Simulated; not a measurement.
Property card for SiO2

SiO₂:
```
SiO2
1.0
    4.08159     0.00000     0.00000
    0.00000     5.04083     0.00000
    0.00000     0.00000     4.49592
Si O
4 8
Direct
  0.50000   0.34791   0.75000
  0.50000   0.65209   0.25000
  0.00000   0.15209   0.25000
  0.00000   0.84791   0.75000
  0.26841   0.61716   0.58016
  0.73159   0.38284   0.41984
  0.23159   0.88284   0.08016
  0.76841   0.11716   0.91984
  0.76841   0.88284   0.41984
  0.23159   0.11716   0.58016
  0.73159   0.61716   0.91984
  0.26841   0.38284   0.08016
```

Space group Pbcn (No. 60); conventional cell a = 4.0816 Å, b = 5.0408 Å, c = 4.4959 Å, α = β = γ = 90.00°.

Method: PBEsol (plane waves, PAW). Geometry: relaxed at this level of theory. Other levels are named where they apply.

### Cell and energy

```yaml
volume_per_atom: 7.71 Å³
density: 4.31 g/cm³
Formation energy from the elements (no fitted shifts): -2.69 eV/atom
```

### Electronic structure

```yaml
band_gap: 5.63 eV (smallest direct gap 5.63 eV)
valence_band_maximum: on the Y–Γ line, 98 % of the way from Y (k = 0.000, -0.010, 0.000 in fractions of the reciprocal vectors)
conduction_band_minimum: at Γ
electron_effective_mass: 0.39, 0.42, 0.42 mₑ (principal values)
HSE06 gap on the PBEsol cell: 7.71 eV
```

### Mechanics

```yaml
Bulk modulus (Birch–Murnaghan fit): 307 GPa
Pressure derivative B′: 4.3
Elastic constants (relaxed ions, GPa): C11 = 534, C22 = 585, C33 = 655, C12 = 176, C13 = 167, C23 = 164, C44 = 205, C55 = 229, C66 = 252
mechanical_stability: stable (all eigenvalues of C positive)
hill_bulk_and_shear_moduli: 309 and 220 GPa
Young's modulus: 534 GPa
Poisson's ratio: 0.21
debye_temperature_from_the_elastic_constants: 1190 K
```

### Dielectric response

```yaml
Electronic dielectric constant ε∞ (DFPT): 3.48 (xx), 3.57 (yy), 3.62 (zz)
Static dielectric constant ε0 (ions relaxed, cell fixed): 10.9 (xx), 12.0 (yy), 10.5 (zz)
Born charges (a third of the trace): Si +3.95, O -1.97 e
```

### Phonons

```yaml
Highest zone-centre frequency (without LO–TO term): 902 cm⁻¹
zone_centre_stability: no imaginary mode at Γ
dynamical_stability_on_the_path: stable (no imaginary branch)
zero_point_energy: 105.6 meV/atom
Vibrational entropy at 300 K: 8.3 J/(K·mol of atoms)
```

Measured values beside these (the calculation is for a static lattice, so differences also hold thermal and zero-point effects unless the basis says static lattice):

```tsv
quantity	measured	PBEsol	basis and source
V (Å³/atom)	7.57	7.71	room temperature; 300 K; as given in Stixrude, Lithgow-Bertelloni (2024), HeFESTo parameters 010123, as shipped in burnman 2.1.0
```

The workflow started from a Materials Project entry (that database holds measured and hypothetical structures alike); the Crystallography Open Database copy checked does not list it. It is not the phase usual at ambient conditions (space group No. 92, 152, 154). The PBEsol relaxation kept the symmetry of its start. The references are the lowest solids computed at this level, not always the standard phases (solids in place of the gases).

Potentials: the later of the program's two PAW sets.
